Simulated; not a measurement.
`NC1(F)C=N1` + H₂ → `FC1C=N1` + NH₃ at 700 K and 1 bar (hydrogenolysis of a C–N bond).

Isolated molecules relaxed with PBE0-D4/def2-TZVP; ΔE leaves out vibrations. CCSD(T)/CBS adds triple-zeta CCSD(T) − MP2 to the extrapolated MP2 energy (def2 sets, frozen cores). This one scheme is used for every species. One conformer a species, not always the lowest.

```tsv
species	CCSD(T)/CBS energy (Eh)	H − E (kJ/mol)	S (J/(mol·K))
`NC1(F)C=N1`	-287.01857	201.5	379.4
H₂	-1.17544	46.8	155.3
`FC1C=N1`	-231.70883	142.1	326.3
NH₃	-56.50880	116.9	226.5
```

H − E and S are ideal-gas, rigid-rotor, harmonic terms from PBE0-D4/def2-TZVP, for one conformer and one mirror image of each species. For small species the MP2-based limit differs from directly extrapolated CCSD(T) by up to some mEh (0.8 for H₂); such offsets cancel only in part. 1 Eh = 2625.50 kJ/mol, R = 8.31446 J/(mol·K).

**Question.** By hand: ΔE, ΔH, ΔS and ΔG.

**Answer.** ΔE = (-231.70883) + (-56.50880) − (-287.01857) − (-1.17544) = -0.02362 Eh = -62.0 kJ/mol. Δ(H − E) = 142.1 + 116.9 − 201.5 − 46.8 = 10.7, so ΔH = -51.3 kJ/mol. ΔS = 326.3 + 226.5 − 379.4 − 155.3 = 18.1 J/(mol·K). ΔG = -51.3 − 700 × (18.1)/1000 = -64.0 kJ/mol.

**Question.** By hand: the equilibrium constant, and the temperature at which ΔG would vanish if ΔH and ΔS stayed fixed.

**Answer.** log₁₀ K = −ΔG/(RT ln 10) = 4.8. ΔH and −TΔS have one sign here, so there is no such temperature.

ΔH outweighs TΔS. A doubt of 5 kJ/mol in ΔE shifts log₁₀ K by 0.4 here. Other conformers and mirror images would add mixing entropy, several J/(mol·K) or more a flexible species. These are equilibria of isolated gas molecules and say nothing of rates. Largest T1 diagnostic: 0.012 (customary marks: 0.02 for closed shells, 0.045 for open ones).

Wall-clock times of runs on species here (2 to 8 atoms): PBE0-D4/def2-TZVP relaxation (4 runs), 0.15 to 13 s each; PBE0-D4/def2-TZVP vibrational analysis (4 runs), 0.15 to 44 s each. They ran on 2 threads of various AMD EPYC and Arm Neoverse processors (where recorded). Some hosts were shared with other jobs. The program was a development build.
